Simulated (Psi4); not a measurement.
C$_{2}$H$_{5}$O$_{2}$ (SMILES CC(=O)[OH2+]), charge +1, singlet (typed; the unrestricted solution is spin-contaminated), at the geometry of the source list, with bond 6-5 at 1.25 times its length.

Here is a job for Psi4.
```
memory 2 GB

molecule {
1 1
C    -0.07943100    0.61048000   -0.06917100
O     0.08695300    1.81600400   -0.06917100
O    -1.31588000    0.04088400   -0.06917100
H    -1.94707700    0.78950200   -0.06917100
C     0.99434500   -0.43682800   -0.06917100
H     2.21236125    0.16893825   -0.06917100
H     0.88923000   -1.07243300    0.81257600
H     0.88923000   -1.07243300   -0.95091800
H    -1.48613000   -0.72296300    0.55336600
}

set {
  basis sto-3g
  reference uhf
  stability_analysis follow
  scf_type pk
}

energy('scf')
print_variables()
```

Question: Estimate the nuclear repulsion energy that HF/STO-3G in Psi4 returns for this input.

Answer: 129.0154 Eh

Question: Predict the number of basis functions from HF/STO-3G.

Answer: 25

Question: Give the total energy at the level HF/STO-3G.

Answer: -225.1089 Eh

Question: What <S^2> does HF/STO-3G give?

Answer: 0.265
